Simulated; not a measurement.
We consider anti-La2O3-type Mg₃Sb₂, described by BLYP (plane waves, PAW).

Run with plane-wave cutoff 520 eV, 12×12×6 k mesh (along the axes of the cell as run), Fermi–Dirac smearing 0.01 eV, scalar-relativistic PAW data made under PBE.

Cell (measured lattice):

```yaml
crystal:
  lattice:
    - [4.56187, 0.00000, 0.00000]
    - [-2.28093, 3.95070, 0.00000]
    - [0.00000, 0.00000, 7.22944]
  atoms:
    - { symbol: Mg, position: [0.00000, 0.00000, 0.00000] }
    - { symbol: Mg, position: [0.33333, 0.66667, 0.63244] }
    - { symbol: Mg, position: [0.66667, 0.33333, 0.36756] }
    - { symbol: Sb, position: [0.33333, 0.66667, 0.22491] }
    - { symbol: Sb, position: [0.66667, 0.33333, 0.77509] }
```

**Question.** Estimate the band gap and smallest direct gap on the k points sampled that the calculation returns.

**Answer.** 
- band gap = 0.18 eV
- smallest direct gap on the k points sampled = 1.22 eV

Note: cell and atoms aren't relaxed at this level (largest force component 0.15 eV/Å, pressure 2.6 GPa).

Spin–orbit coupling is not included; it can close the smallest gap of 0.18 eV.

The program is a quantum-chemistry and plane-wave code.
